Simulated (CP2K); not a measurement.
# C3H5N (isocyanoethane) at HF/3-21G

What is the vertical ionisation energy of C3H5N (isocyanoethane) at HF/3-21G? 

The calculation is run with CP2K 2026.2.

11 further runs of the same task are left out: 7 that didn't finish, 4 set aside as unsound or not needed.

## 1. The system as given

C3H5N has 9 atoms, charge 0, and is taken as a singlet. As SMILES, `[C-]#[N+]CC`. The coordinates come from a PBE0-D4/def2-TZVP relaxation.

Bond lengths: C1–N2 1.165 Å, N2–C3 1.417 Å, C3–C4 1.518 Å, C3–H5 1.093 Å, C3–H6 1.093 Å, C4–H7 1.091 Å, C4–H8 1.091 Å, C4–H9 1.091 Å. Some angles: C1–N2–C3 178.6°, N2–C3–C4 111.8°, N2–C3–H5 108.0°, N2–C3–H6 108.0°, C4–C3–H5 110.8°, C4–C3–H6 110.8°, C3–C4–H7 110.8°, C3–C4–H8 110.8°, C3–C4–H9 109.7°, H5–C3–H6 107.3°.

## 2. The energy at HF/3-21G

job.inp

```
&FORCE_EVAL
  METHOD Quickstep
  &DFT
    BASIS_SET_FILE_NAME ./3_21g.basis
    POTENTIAL_FILE_NAME POTENTIAL
    CHARGE 0
    MULTIPLICITY 1
    ! Quickstep
    &QS
      METHOD GAPW
      EPS_DEFAULT 1.0E-10
    &END
    &MGRID
      CUTOFF 280
      REL_CUTOFF 50
      NGRIDS 4
    &END
    &POISSON
      PERIODIC NONE
      POISSON_SOLVER MULTIPOLE
    &END
    ! self-consistent field
    &SCF
      SCF_GUESS ATOMIC
      EPS_SCF 1.0E-07
      MAX_SCF 80
      ADDED_MOS 5
      &DIAGONALIZATION
        ALGORITHM STANDARD
      &END
      &MIXING
        METHOD DIRECT_P_MIXING
        ALPHA 0.4
      &END
    &END
    ! exchange and correlation
    &XC
      &XC_FUNCTIONAL NONE
      &END
      ! exact exchange
      &HF
        FRACTION 1
        &SCREENING
          EPS_SCHWARZ 1.0E-10
          SCREEN_ON_INITIAL_P F
        &END
        &INTERACTION_POTENTIAL
          POTENTIAL_TYPE COULOMB
        &END
        &MEMORY
          MAX_MEMORY 1050
        &END
      &END
    &END
    ! extra output
    &PRINT
      &MOMENTS
        PERIODIC F
        REFERENCE COM
        MAX_MOMENT 1
      &END
      &MO ON
        ENERGIES T
        OCCUPATION_NUMBERS T
        NDIGITS 6
        &EACH
          QS_SCF 0
        &END
        ADD_LAST NUMERIC
      &END
      &LOWDIN ON
      &END
      &HIRSHFELD OFF
      &END
      &MO_MOLDEN ON
        NDIGITS 8
      &END
    &END
  &END
  ! atoms, cell and kinds
  &SUBSYS
    &CELL
      ABC [angstrom] 9.8 10 10.8
      PERIODIC NONE
    &END
    &COORD
      C      1.232650     0.046730    -2.266050
      N      0.858980     0.253530    -1.182610
      C      0.382160     0.480090     0.131970
      C     -0.724640    -0.489270     0.504440
      H      1.227830     0.386240     0.818170
      H      0.029280     1.513070     0.189220
      H     -0.368360    -1.519080     0.457970
      H     -1.572560    -0.386940    -0.173920
      H     -1.065320    -0.284360     1.520790
    &END
    &TOPOLOGY
      &CENTER_COORDINATES
      &END
    &END
    &KIND C
      BASIS_SET 3-21G
      POTENTIAL ALL
      LEBEDEV_GRID 194
      RADIAL_GRID 100
    &END
    &KIND N
      BASIS_SET 3-21G
      POTENTIAL ALL
      LEBEDEV_GRID 194
      RADIAL_GRID 100
    &END
    &KIND H
      BASIS_SET 3-21G
      POTENTIAL ALL
      LEBEDEV_GRID 194
      RADIAL_GRID 100
    &END
  &END
&END

&GLOBAL
  PROJECT job
  RUN_TYPE ENERGY
  PRINT_LEVEL MEDIUM
&END
```

Launch:

```console
OMP_NUM_THREADS=1 cp2k.psmp -i job.inp > job.out 2>&1
```

The log of the run:

```text
CP2K| version string:                                       CP2K version 2026.2
[...]
 GLOBAL| Method name                                                        CP2K
[...]
 GLOBAL| Run type                                                         ENERGY
[...]
 DFT| Spin restricted Kohn-Sham (RKS) calculation                            RKS
 DFT| Multiplicity                                                             1
[...]
 DFT| Charge                                                                   0
[...]
 QS| Method:                                                                GAPW
[...]
 QS| Density cutoff [a.u.]:                                                140.0
[...]
 QS| Relative density cutoff [a.u.]:                                        25.0
[...]
                             - Atoms:                                          9
[...]
                             - Spherical basis functions:                     46
[...]
 Number of electrons:                                                         30
[...]
     1 P_Mix/Diag. 0.40E+00    0.5     0.50562343      -171.2589413626 -1.71E+02
[...]
    18 DIIS/Diag.  0.14E-06    0.2     0.00000007      -169.9822864178 -1.42E-13
  *** SCF run converged in    18 steps ***
[...]
  Overlap energy of the core charge distribution:               0.00002707240861
  Self energy of the core charge distribution:               -142.19018639468518
  Core Hamiltonian energy:                                    -26.35107157424654
  Hartree energy:                                              55.08802350308068
  Exchange-correlation energy:                                  0.00000000000000
  Hartree-Fock Exchange energy:                               -23.78927880244424
[...]
                     Mulliken Population Analysis
 #  Atom  Element  Kind  Atomic population                           Net charge
       1     C        1          5.690559                              0.309441
       2     N        2          7.752564                             -0.752564
       3     C        1          6.142336                             -0.142336
       4     C        1          6.583022                             -0.583022
       5     H        3          0.745798                              0.254202
       6     H        3          0.746288                              0.253712
       7     H        3          0.774607                              0.225393
       8     H        3          0.774315                              0.225685
       9     H        3          0.790512                              0.209488
 # Total charge                             30.000000                  0.000000
[...]
  Dipole moment [Debye]
    X= -0.1303141E+01 Y=  0.4339601E+00 Z=  0.3265758E+01  Total=      3.5428343
 ENERGY| Total FORCE_EVAL ( QS ) energy [hartree]           -169.982286417821427
[...]
```

Wall time 5.4 s (1 thread of Arm Neoverse V2, shared host); peak memory 0.57 GiB.

## 3. The doublet cation, same level

calc.inp

```
&GLOBAL
  PROJECT calc
  RUN_TYPE ENERGY
  PRINT_LEVEL MEDIUM
&END GLOBAL

&FORCE_EVAL
  METHOD QUICKSTEP
  &DFT
    BASIS_SET_FILE_NAME ./3_21g.basis
    POTENTIAL_FILE_NAME POTENTIAL
    CHARGE 1
    MULTIPLICITY 2
    UNRESTRICTED_KOHN_SHAM T
    &QS
      METHOD GAPW
      EPS_DEFAULT 1.0E-10
    &END QS
    &MGRID
      CUTOFF 280
      REL_CUTOFF 50
      NGRIDS 4
    &END MGRID
    &POISSON
      PERIODIC NONE
      POISSON_SOLVER MULTIPOLE
    &END POISSON
    &SCF
      SCF_GUESS ATOMIC
      EPS_SCF 1.0E-06
      MAX_SCF 40
      &OT
        MINIMIZER CG
        PRECONDITIONER FULL_SINGLE_INVERSE
        LINESEARCH 3PNT
      &END OT
      &OUTER_SCF
        EPS_SCF 1.0E-06
        MAX_SCF 10
      &END OUTER_SCF
    &END SCF
    ! exchange and correlation
    &XC
      &XC_FUNCTIONAL NONE
      &END XC_FUNCTIONAL
      ! exact exchange
      &HF
        FRACTION 1
        &SCREENING
          EPS_SCHWARZ 1.0E-10
        &END SCREENING
        &MEMORY
          MAX_MEMORY 1050
        &END MEMORY
      &END HF
    &END XC
    &PRINT
      &MOMENTS
        PERIODIC F
        REFERENCE COM
        MAX_MOMENT 1
      &END MOMENTS
      &MO_CUBES
        NLUMO 1
        NHOMO -1
        WRITE_CUBE F
      &END MO_CUBES
      &LOWDIN ON
      &END LOWDIN
      &HIRSHFELD OFF
      &END HIRSHFELD
    &END PRINT
  &END DFT
  ! atoms, cell and kinds
  &SUBSYS
    ! box in angstrom
    &CELL
      ABC 9.8 10 10.8
      PERIODIC NONE
    &END CELL
    &COORD
      C      6.302605     5.049735     3.506580
      N      5.928935     5.256535     4.590020
      C      5.452115     5.483095     5.904600
      C      4.345315     4.513735     6.277070
      H      6.297785     5.389245     6.590800
      H      5.099235     6.516075     5.961850
      H      4.701595     3.483925     6.230600
      H      3.497395     4.616065     5.598710
      H      4.004635     4.718645     7.293420
    &END COORD
    &KIND C
      BASIS_SET 3-21G
      POTENTIAL ALL
      LEBEDEV_GRID 194
      RADIAL_GRID 100
    &END KIND
    &KIND N
      BASIS_SET 3-21G
      POTENTIAL ALL
      LEBEDEV_GRID 194
      RADIAL_GRID 100
    &END KIND
    &KIND H
      BASIS_SET 3-21G
      POTENTIAL ALL
      LEBEDEV_GRID 194
      RADIAL_GRID 100
    &END KIND
  &END SUBSYS
&END FORCE_EVAL
```

Launch:

```console
OMP_NUM_THREADS=1 cp2k.psmp -i calc.inp -o calc.out
```

The log of the run (excerpt; [...] marks lines left out):

```text
CP2K| version string:                                       CP2K version 2026.2
[...]
 GLOBAL| Method name                                                        CP2K
[...]
 GLOBAL| Run type                                                         ENERGY
[...]
 DFT| Spin unrestricted (spin-polarized) Kohn-Sham calculation               UKS
 DFT| Multiplicity                                                             2
[...]
 DFT| Charge                                                                   1
[...]
 QS| Method:                                                                GAPW
[...]
 QS| Density cutoff [a.u.]:                                                140.0
[...]
 QS| Relative density cutoff [a.u.]:                                        25.0
[...]
                             - Atoms:                                          9
[...]
                             - Spherical basis functions:                     46
[...]
 Number of electrons:                                                         15
[...]
     1 OT CG       0.64E-01    0.6     0.34181315      -160.4770604146 -1.60E+02
[...]
    11 OT CG       0.68E-01    0.4     0.00000095      -169.6260856681 -1.19E-10
  *** SCF run converged in    11 steps ***
[...]
  Overlap energy of the core charge distribution:               0.00002707240861
  Self energy of the core charge distribution:               -142.19018639468518
  Core Hamiltonian energy:                                    -26.59919201700322
  Hartree energy:                                              55.42299656637862
  Exchange-correlation energy:                                  0.00000000000000
  Hartree-Fock Exchange energy:                               -23.54444355932666
[...]
                     Mulliken Population Analysis
 #  Atom  Element  Kind  Atomic population (alpha,beta) Net charge  Spin moment
       1     C        1         3.654287     1.547685     0.798028     2.106602
       2     N        2         3.158438     4.297821    -0.456258    -1.139383
       3     C        1         3.202907     3.051136    -0.254043     0.151771
       4     C        1         3.278334     3.323123    -0.601457    -0.044789
[...]
  Dipole moment [Debye]
    X=  0.1524823E+01 Y=  0.5026357E+00 Z= -0.2012080E+01  Total=      2.5741395
[...]
 HOMO - LUMO gap [eV] :   11.921084
 ENERGY| Total FORCE_EVAL ( QS ) energy [hartree]           -169.626085668139893
[...]
```

It took 1.9 min on 1 thread of Arm Neoverse V2, shared host; peak memory 0.6 GiB.

## 4. Summary of results

Level: HF/3-21G.

| quantity | value |
| --- | --- |
| singlet C3H5N: total energy | -169.98229 Eh |
| singlet C3H5N: dipole moment | 3.54 D |
| singlet C3H5N: HOMO energy | -12.37 eV |
| singlet C3H5N: LUMO energy | 5.80 eV |
| singlet C3H5N: HOMO–LUMO gap | 18.17 eV |
| doublet cation: total energy | -169.62609 Eh |
| doublet cation: HOMO energy (highest over α and β) | -18.88 eV |
| doublet cation: LUMO energy (lowest over α and β) | -6.96 eV |
| doublet cation: ⟨S²⟩ | 1.215 |
| vertical ionisation energy (to the doublet cation) | 9.693 eV |

In words: Removing an electron at fixed nuclei costs 9.69 eV (224 kcal/mol). The negative HOMO energy of the first species, 12.37 eV, lies 2.67 eV above that difference. ⟨S²⟩ (doublet cation) is 1.22 where a pure doublet has 0.75: the reference is spin-contaminated.
